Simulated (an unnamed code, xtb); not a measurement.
# Ligand exchange: C4H11N + H2S → C4H10S + NH3

Species: C4H11N (tert-butylamine) `CC(C)(C)N`, singlet; H2S (hydrogen sulfide) `S`, singlet; C4H10S (2-methyl-2-propanethiol) `CC(C)(C)S`, singlet; NH3 (ammonia) `N`, singlet. The partners trade NH2 for SH: C–NH2 and H–SH bonds give way to C–SH and H–NH2.

Shapes, held fixed at every level: PBE0-D4/def2-TZVP. Flexible molecules stand in one conformer, not always the lowest. Programs: unnamed code, xtb 6.7.1. The zero-point and thermal change to 298 K, harmonic and unscaled (PBE0-D4/def2-TZVP), is +5.1 kJ/mol.

(1) Estimate the reaction enthalpy at 298 K.

Results:

(1) From tabulated heats of formation (Active Thermochemical Tables, CRC Handbook of Chemistry and Physics, NIST-JANAF tables), ΔH(298 K) = -13.7 kJ/mol. Nearest: PBE0-D4/def2-TZVPP (+0.1); farthest: GFN2-xTB (+39.2). 6 of 9 levels lie within 10 kJ/mol. The wrong sign comes from GFN2-xTB, CCSD/def2-SVP. The CBS estimate extrapolates MP2 from def2-TZVPP and def2-QZVPP and adds CCSD(T) − MP2 in the triple-zeta set, cores frozen.

```
                level                    kind  ΔH (kJ/mol)  computed − measured
             GFN2-xTB          semi-empirical        +25.5                +39.2
    PBE-D4/def2-TZVPP                     GGA        -15.3                 -1.6
   PBE0-D4/def2-TZVPP           global hybrid        -13.6                 +0.1
r2SCAN0-D4/def2-TZVPP           global hybrid        -12.1                 +1.5
   wB97M-V/def2-TZVPP  range-separated hybrid        -11.4                 +2.3
         MP2/def2-SVP     perturbation theory         -3.3                +10.3
       MP2/def2-TZVPP     perturbation theory        -18.6                 -5.0
        CCSD/def2-SVP   coupled cluster or CI         +4.5                +18.2
 CCSD(T)/CBS estimate   coupled cluster or CI        -15.0                 -1.3
```

Time and hardware: various AMD EPYC, Arm Neoverse and Intel Xeon processors (where recorded). PBE0-D4/def2-TZVP vibrational analysis in the unnamed code (4 runs, 3 to 16 atoms), 2.9 s to 5.1 min each on 2 to 4 threads. Each time covers all that its run computed. Some hosts were shared, so the times are rough. The unnamed code was a development build.
